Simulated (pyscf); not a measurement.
Thermochemistry of product channels of H₂As–In [singlet] + silane (SiH₄) on the singlet surface, in eV, from ωB97M-D3(BJ)/def2-TZVP energies (ideal gas, 1 atm, RRHO with modes under 100 cm⁻¹ raised to 100, one conformer, R ln 2 for chiral ones without a mode under 150 cm⁻¹). Structures and frequencies: ωB97X-D3(BJ)/def2-SVP in PySCF.

| products | ΔE | ΔH(298 K) | ΔG(298 K) | ΔG(600 K) |
|---|---|---|---|---|
| H₃Si–In=AsH + hydrogen (H₂) | +0.90 | +0.84 | +0.90 | +0.92 |
| H₃Si–AsH–In [singlet] + hydrogen (H₂) | (withheld) | -0.27 | -0.20 | -0.15 |
| H₃Si–InH–AsH₂ | (withheld) | -0.02 | +0.37 | +0.75 |

Task: What belongs in the gaps?

Result: 
- H₃Si–AsH–In [singlet] + hydrogen (H₂), ΔE: -0.23
- H₃Si–InH–AsH₂, ΔE: -0.02

These are energies of the channels, which say nothing of barriers. Elements up to Kr have no core potential and no relativistic terms here. Elements past Kr carry the def2 core potentials, without spin-orbit coupling.
